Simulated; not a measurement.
Diatomic HCl, closed-shell singlet (the spin of the measured ground state).

D_e counts from the fitted minimum to each atom's lowest state at the same level, without counterpoise. The singlet is restricted.

Codes used: unnamed code (Gaussian orbitals).

The comparison value is 445.5 kJ/mol (measured D0 [from 0 K enthalpies of formation in NIST CCCBDB] plus the zero-point energy at CCSD(T)/CBS(aug-cc-pV(Q+d)Z, aug-cc-pV(5+d)Z); spin–orbit terms not removed).

Task: Order these levels by the size of their error in the bond energy D_e, smallest first: B97M-V/def2-TZVPP, r2SCAN/def2-TZVPP, SVWN5/def2-TZVPP, CAM-B3LYP/def2-TZVPP, PBE/def2-TZVPP. Give each level's value less the comparison value.

Result: PBE/def2-TZVPP (-0.8 kJ/mol), r2SCAN/def2-TZVPP (-1.8 kJ/mol), B97M-V/def2-TZVPP (4.9 kJ/mol), CAM-B3LYP/def2-TZVPP (-6.4 kJ/mol), SVWN5/def2-TZVPP (57.7 kJ/mol)

The program is a first-principles code.
